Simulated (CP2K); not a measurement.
**C4H6O (trans-Crotonaldehyde) at PM6**

What is the energy difference between two shapes of C4H6O (trans-Crotonaldehyde) at PM6? 

Program for the calculation: CP2K 2026.2.

1 further run of the same task is left out (it didn't finish).

## 1. The structure to begin with

C4H6O has 11 atoms, charge 0, and is taken as a singlet. As SMILES, `C/C=C/C=O`. The shape is that of a GFN2-xTB optimisation. This is one conformer, not always the lowest.

Bond lengths: C1–C2 1.489 Å, C2–C3 1.335 Å, C3–C4 1.456 Å, C4–O5 1.206 Å, C1–H6 1.089 Å, C1–H7 1.090 Å, C1–H8 1.086 Å, C2–H9 1.083 Å, C3–H10 1.082 Å, C4–H11 1.110 Å. Some angles: C1–C2–C3 124.2°, C2–C3–C4 122.4°, C3–C4–O5 125.3°, C1–C2–H9 116.9°, C3–C2–H9 118.9°, C2–C1–H6 110.3°, C2–C1–H7 110.2°, C2–C1–H8 111.5°, C2–C3–H10 121.3°, C4–C3–H10 116.3°.

## 2. Energy and gradient at PM6

Contents of molecule.xyz:

```xyz
11

C     -0.408880     0.395320     1.663270
C     -0.032690    -0.324060     0.414910
C      0.117700     0.263550    -0.773820
C      0.486280    -0.479280    -1.970250
O      0.636050    -0.002280    -3.067330
H      0.316320     1.178750     1.880530
H     -1.377400     0.879250     1.541540
H     -0.459940    -0.280170     2.511920
H      0.125010    -1.392750     0.493560
H     -0.029790     1.327850    -0.897460
H      0.627340    -1.566190    -1.796850
```

Contents of cp2k_ase.py:

```python
import numpy as np
from ase.io import read
from ase.calculators.cp2k import CP2K

atoms = read("molecule.xyz")
atoms.set_cell([12.0, 12.9, 15.6])
atoms.center()
inp = """
&FORCE_EVAL
 METHOD QUICKSTEP
 &DFT
  &QS
   METHOD PM6
   EPS_DEFAULT 1.0E-10
   &SE
    &COULOMB
     CUTOFF [angstrom] 50
     RC_RANGE [angstrom] 0
    &END COULOMB
    &EXCHANGE
     CUTOFF [angstrom] 50
     RC_RANGE [angstrom] 0
    &END EXCHANGE
   &END SE
  &END QS
  &POISSON
   PERIODIC NONE
   POISSON_SOLVER ANALYTIC
  &END POISSON
  &SCF
   SCF_GUESS ATOMIC
   EPS_SCF 1.0E-07
   MAX_SCF 80
   ADDED_MOS 8
   &DIAGONALIZATION
    ALGORITHM STANDARD
   &END DIAGONALIZATION
   &MIXING
    METHOD DIRECT_P_MIXING
    ALPHA 0.4
   &END MIXING
  &END SCF
  &PRINT
   &MOMENTS
    PERIODIC F
    REFERENCE COM
    MAX_MOMENT 1
   &END MOMENTS
   &MO ON
    ENERGIES T
    OCCUPATION_NUMBERS T
    NDIGITS 6
    &EACH
     QS_SCF 0
    &END EACH
    ADD_LAST NUMERIC
   &END MO
   &HIRSHFELD OFF
   &END HIRSHFELD
  &END PRINT
 &END DFT
 # atoms, cell and kinds
 &SUBSYS
 &END SUBSYS
&END FORCE_EVAL
"""
calculator = CP2K(command="cp2k.psmp -s", label="gas", inp=inp, basis_set=None, basis_set_file=None, potential_file=None, pseudo_potential=None, xc=None, cutoff=None, max_scf=None, charge=None, uks=False,
            force_eval_method=None, print_level="LOW", poisson_solver=None, stress_tensor=False)
atoms.calc = calculator
print("E / eV:", round(atoms.get_potential_energy(), 6))
forces = atoms.get_forces()
print(np.array2string(forces, precision=5, suppress_small=True))
print("largest force / (eV/A): %.4f" % np.linalg.norm(forces, axis=1).max())
```

The run is started by

```bash
OMP_NUM_THREADS=1 python cp2k_ase.py
```

The program printed:

```text
E / eV: -862.132892
[[ 0.15548 -0.30048 -0.51612]
 [-0.01074 -0.12334  0.14488]
 [-0.19663  0.75387  0.35927]
 [ 0.18182 -0.98388 -0.09672]
 [ 0.03791  0.38072 -0.4852 ]
 [ 0.17888  0.25729  0.18694]
 [-0.3099   0.17169  0.08657]
 [-0.04824 -0.08857  0.32925]
 [ 0.00004 -0.36287  0.28319]
 [-0.02954  0.35094 -0.13493]
 [ 0.04093 -0.05537 -0.15711]]
largest force / (eV/A): 1.0052
```

gas.out, cut to the lines that bear on the results:

```text
CP2K| version string:                                       CP2K version 2026.2
[...]
 GLOBAL| Method name                                                        CP2K
[...]
 GLOBAL| Run type                                                   ENERGY_FORCE
[...]
 *** WARNING in qs_kind_types.F:2264 :: Information provided in the input ***
 *** file regarding BASIS for KIND <C> will be ignored!                   ***
 *** WARNING in qs_kind_types.F:2264 :: Information provided in the input ***
 *** file regarding BASIS for KIND <O> will be ignored!                   ***
 *** WARNING in qs_kind_types.F:2264 :: Information provided in the input ***
 *** file regarding BASIS for KIND <H> will be ignored!                   ***
[...]
  *** SCF run converged in    20 steps ***
[...]
 SE_DIPOLE| Moment [Debye]          0.71917600       1.01733500      -4.25029517
 SE_DIPOLE| Derivative [a.u.]       0.00000000       0.00000000       0.00000000
 ENERGY| Total FORCE_EVAL ( QS ) energy [hartree]            -31.682802198818571
[...]
```

Run time: 0.97 s. Hardware: 1 thread of Arm Neoverse V1, shared host.

## 3. The distorted shape, same level

Contents of molecule.xyz:

```xyz
11

C     -0.370989     0.402376     1.658206
C     -0.067584    -0.351752     0.476817
C      0.109605     0.207418    -0.801924
C      0.479722    -0.500664    -1.979637
O      0.600835     0.012282    -3.064417
H      0.204483     1.131127     1.739824
H     -1.454540     0.889870     1.495848
H     -0.435718    -0.286088     2.542885
H      0.095193    -1.362416     0.470211
H      0.006135     1.416769    -0.876611
H      0.671017    -1.531793    -1.655858
```

Contents of calc.py:

```python
import numpy as np
from ase.io import read
from ase.calculators.cp2k import CP2K

atoms = read("molecule.xyz")
atoms.set_cell([12.1, 12.9, 15.6])
atoms.center()
cp2k_input = """
&FORCE_EVAL
  METHOD QS
  &DFT
    &QS
      METHOD PM6
      EPS_DEFAULT 1.0E-10
      &SE
        &COULOMB
          CUTOFF [angstrom] 50
          RC_RANGE [angstrom] 0
        &END COULOMB
        &EXCHANGE
          CUTOFF [angstrom] 50
          RC_RANGE [angstrom] 0
        &END EXCHANGE
      &END SE
    &END QS
    &POISSON
      PERIODIC NONE
      POISSON_SOLVER ANALYTIC
    &END POISSON
    &SCF
      SCF_GUESS ATOMIC
      EPS_SCF 1.0E-07
      MAX_SCF 80
      ADDED_MOS 8
      &DIAGONALIZATION
        ALGORITHM STANDARD
      &END DIAGONALIZATION
      &MIXING
        METHOD DIRECT_P_MIXING
        ALPHA 0.4
      &END MIXING
    &END SCF
    &PRINT
      &MOMENTS
        PERIODIC F
        REFERENCE COM
        MAX_MOMENT 1
      &END MOMENTS
      &MO ON
        ENERGIES T
        OCCUPATION_NUMBERS T
        NDIGITS 6
        &EACH
          QS_SCF 0
        &END EACH
        ADD_LAST NUMERIC
      &END MO
      &HIRSHFELD OFF
      &END HIRSHFELD
    &END PRINT
  &END DFT
  &SUBSYS
  &END SUBSYS
&END FORCE_EVAL
"""
cp2k = CP2K(command="cp2k.psmp -s", label="calc", inp=cp2k_input, basis_set=None, basis_set_file=None, potential_file=None, pseudo_potential=None, xc=None, cutoff=None, max_scf=None, charge=None, uks=False,
            force_eval_method=None, print_level="LOW", poisson_solver=None, stress_tensor=False)
atoms.calc = cp2k
e = atoms.get_potential_energy()
f = atoms.get_forces()
print(f"energy = {e:.6f} eV")
print("forces (eV/angstrom):")
for s, v in zip(atoms.get_chemical_symbols(), f):
    print(f"{s:2s} {v[0]:10.5f} {v[1]:10.5f} {v[2]:10.5f}")
```

The run is started by

```bash
OMP_NUM_THREADS=1 python calc.py
```

The program printed:

```text
energy = -860.939263 eV
forces (eV/angstrom):
C    -5.01521   -2.48156    0.36322
C     0.90361    1.43857   -5.72871
C    -1.29364    3.56563    4.62872
C     0.27333   -0.63406    0.21584
O     0.09186   -0.19506   -0.65567
H     3.04551    3.95500    1.20496
H     1.48872   -0.77438    0.50209
H     0.02570    0.63153   -0.11078
H     0.05377   -2.07264    0.72745
H     0.15856   -2.72487   -0.04507
H     0.26779   -0.70815   -1.10205
```

calc.out, cut to the lines that bear on the results:

```text
CP2K| version string:                                       CP2K version 2026.2
[...]
 GLOBAL| Method name                                                        CP2K
[...]
 GLOBAL| Run type                                                   ENERGY_FORCE
[...]
 *** WARNING in qs_kind_types.F:2264 :: Information provided in the input ***
 *** file regarding BASIS for KIND <C> will be ignored!                   ***
 *** WARNING in qs_kind_types.F:2264 :: Information provided in the input ***
 *** file regarding BASIS for KIND <O> will be ignored!                   ***
 *** WARNING in qs_kind_types.F:2264 :: Information provided in the input ***
 *** file regarding BASIS for KIND <H> will be ignored!                   ***
[...]
  *** SCF run converged in    20 steps ***
[...]
 SE_DIPOLE| Moment [Debye]          1.03929400       0.88660982      -4.46547859
 SE_DIPOLE| Derivative [a.u.]       0.00000000       0.00000000       0.00000000
 ENERGY| Total FORCE_EVAL ( QS ) energy [hartree]            -31.638937114469663
[...]
```

Wall time 0.94 s (1 thread of Arm Neoverse V1, shared host).

## 4. Results

Level: PM6.

```
                              quantity           value
             first shape: total energy    -31.68280 Eh
            first shape: dipole moment          4.43 D
              first shape: HOMO energy       -10.05 eV
              first shape: LUMO energy        -0.40 eV
            first shape: HOMO–LUMO gap         9.65 eV
        first shape: heat of formation  -21.6 kcal/mol
         distorted shape: total energy    -31.63894 Eh
        distorted shape: dipole moment          4.67 D
          distorted shape: HOMO energy        -9.96 eV
          distorted shape: LUMO energy        -0.59 eV
        distorted shape: HOMO–LUMO gap         9.37 eV
    distorted shape: heat of formation    5.9 kcal/mol
energy change with the atoms displaced        1.194 eV
```

**Reading.** With the atoms displaced the energy rises by 1.19 eV (28 kcal/mol). The first shape isn't relaxed at this level, so the change isn't measured from a minimum.
